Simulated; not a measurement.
Isomers of C5H8, relaxed with PBE0-D4/def2-TZVP; electronic energies, one conformer each and not always the lowest. Functionals use def2-TZVPP; CBS adds triple-zeta CCSD(T) − MP2 to the MP2 limit of def2-TZVPP and def2-QZVPP.

Question: Order them by energy at frozen-core CCSD(T)/CBS, lowest first. (Best estimate.)
A. `C=C/C=C/C`
B. `CC#CCC`
C. `C#CCCC`
D. `CC=C1CC1`
E. `CC=C=CC`

Answer: A (0.0 kJ/mol), B (48.7 kJ/mol), E (57.3 kJ/mol), C (65.3 kJ/mol), D (83.8 kJ/mol).

Question: How do r2SCAN-D4, B2PLYP, PBE0-D4, ωB97M-V place them (kJ/mol, against `C=C/C=C/C`)? (An estimate is asked.)

Answer: the program gave:
```csv
isomer,r2SCAN-D4,B2PLYP,PBE0-D4,ωB97M-V
`CC=C=CC`,52.7,54.3,51.2,50.3
`CC#CCC`,57.2,46.8,52.7,46.4
`C#CCCC`,81.0,69.3,77.9,65.8
`CC=C1CC1`,74.7,85.3,64.6,71.9
```

Wall times of runs on species here: PBE0-D4/def2-TZVP vibrational analysis (4 runs), 2.2 to 2.7 min each. They ran on 4 threads of various Arm Neoverse and Intel Xeon processors (where recorded). Some shared hosts; development build.
